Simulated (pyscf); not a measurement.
PySCF, gas phase, ωB97X-D3(BJ)/def2-SVP geometries.

Q: For H₃C–CH₃ (SMILES CC) + F–ZnH (SMILES [F][ZnH]) → H₃C–CH₂–ZnH (SMILES C[CH2][ZnH]) + HF (SMILES F), a four-centre exchange (singlet surface; C–H, F–Zn broken, C–Zn, F–H formed), PBE/def2-TZVP gives ΔE‡ = 141.8 kJ/mol and ΔE = +122.6 kJ/mol (zero: the separated reactants). In which direction and how far do r²SCAN/def2-TZVP, PBE0-D3(BJ)/def2-TZVP, ωB97M-D3(BJ)/def2-TZVP move these?

A: r²SCAN: ΔE‡ = 142.3 kJ/mol, ΔE = +130.0 kJ/mol; PBE0-D3(BJ): ΔE‡ = 141.3 kJ/mol, ΔE = +118.3 kJ/mol; ωB97M-D3(BJ): ΔE‡ = 154.9 kJ/mol, ΔE = +124.3 kJ/mol. PBE's barrier lies within 1 kJ/mol of those of r²SCAN and PBE0-D3(BJ) and about 13 kJ/mol below that of ωB97M-D3(BJ). Its reaction energy lies among theirs. One saddle was located; it need not be the lowest between these sides. Elements up to Kr have no core potential and no relativistic terms here.
